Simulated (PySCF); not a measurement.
Identify the unknown among the candidates.

All candidates are C3H5N.

| technique | computed result |
| --- | --- |
| Valence photoelectron | vertical ionisation energy: 10.00 eV [ΔSCF PBE0/def2-SVPD] |
| Triplet | lowest triplet excitation (Tamm–Dancoff): 3.45 eV [TDA PBE0/def2-SVPD] |
| 13C NMR | chemical shifts (computed TMS as zero) by class: 175.4 (1 C), 146.2 (1 C), 133.4 (1 C) ppm [GIAO PBE0/pcSseg-1] |
| Rotational structure | rotational constants A, B, C: 44.169, 4.565, 4.138 GHz [PBE0-D3(BJ)/def2-SVP] |
| Polarisability | 48.0 au [PBE0/def2-SVPD] |
| NMR, other nuclei | isotropic shieldings of nuclei other than C and H, by class: -99 (1 N) ppm [GIAO PBE0/pcSseg-1] |
| Couplings | largest of the computed one-bond spin–spin couplings (means over like bonds): 13C–1H +177.5, 13C–1H +172.1, 13C–1H +167.0, 13C–1H +162.0, 13C–13C +79.0, 13C–13C +52.4, 15N–1H -45.2, 15N–13C -3.2 Hz [B3LYP/pcJ-1] |

Electronic properties: PySCF, gas phase, density fitting. Levels stand in brackets. The structure is a single PBE0-D3(BJ)/def2-SVP conformer in the gas phase; no vibrational or solvent corrections. NMR classes are plain means over equivalent atoms (diastereotopic ones count apart unless rotation or inversion swaps them), as if these changed places fast.

Question: Which candidate is it?
A. `[C-]#[N+]CC`
B. `[H]/N=C\C=C`
C. `C[C@@H]1C=N1`

Answer: B. It is `[H]/N=C\C=C`. Numbering: `[H]/[N:4]=[CH:3]\[CH:2]=[CH2:1]`. Its formula, C3H5N, gives 2 degrees of unsaturation: 0 rings and 2 π bonds in the structure found. 3 carbons fall into 3 classes; from least to most shielded: imine carbon [C3] (175.4 ppm), alkene CH carbon [C2] (146.2 ppm), terminal =CH2 carbon [C1] (133.4 ppm). The other shieldings belong to: -99 ppm, imine nitrogen [N4]. The couplings run between: +177.5 Hz, imine carbon [C3] and its hydrogen; +172.1 Hz, terminal =CH2 carbon [C1] and its hydrogen; +167.0 Hz, terminal =CH2 carbon [C1] and its hydrogen; +162.0 Hz, alkene CH carbon [C2] and its hydrogen; +79.0 Hz, terminal =CH2 carbon [C1] and alkene CH carbon [C2]; +52.4 Hz, alkene CH carbon [C2] and imine carbon [C3]; -45.2 Hz, imine nitrogen [N4] and its hydrogen; -3.2 Hz, imine nitrogen [N4] and imine carbon [C3]. The first electron is taken from the HOMO, whose largest Löwdin shares are 0.62 on the imine nitrogen, 0.15 on the imine carbon, 0.09 on the N–H hydrogen and 0.07 on the alkene CH carbon. The optimised geometry has point group Cs and is an asymmetric top.

The others, at the same levels:
- `[C-]#[N+]CC` fails: its computed vertical ionisation energy is 11.01 eV (against 10.00 eV), lowest triplet excitation (Tamm–Dancoff) is 5.71 eV (against 3.45 eV) and static isotropic polarisability is 42.3 au (against 48.0 au).
- `C[C@@H]1C=N1` fails: its computed 13C shifts are 180.2 (1 C), 24.1 (1 C), 22.4 (1 C) ppm, rotational constant A is 22.728 GHz (against 44.169 GHz) and smallest rotational constant is 6.168 GHz (against 4.138 GHz).

Each candidate is one conformer, not necessarily the lowest. The conformers computed, where there is a choice (atom-mapped SMILES and torsion angles):
- `[H]/[N:4]=[CH:3]\[CH:2]=[CH2:1]`: C1–C2–C3–N4 180°

Wall-clock times with 9 atoms in the input: PBE0/pcSseg-1 NMR shielding (2 runs), 4 to 4.6 s each; B3LYP/pcJ-1 indirect spin-spin coupling, 13 s; PBE0-D3(BJ)/def2-SVP geometry optimisation (2 runs), 10 to 18 s each; TDDFT PBE0/def2-SVPD (2 runs), 23 to 30 s each. They ran on one thread of Arm Neoverse V1 (where recorded). This isn't a like-for-like benchmark. Some hosts were shared with other jobs, which can slow a run.
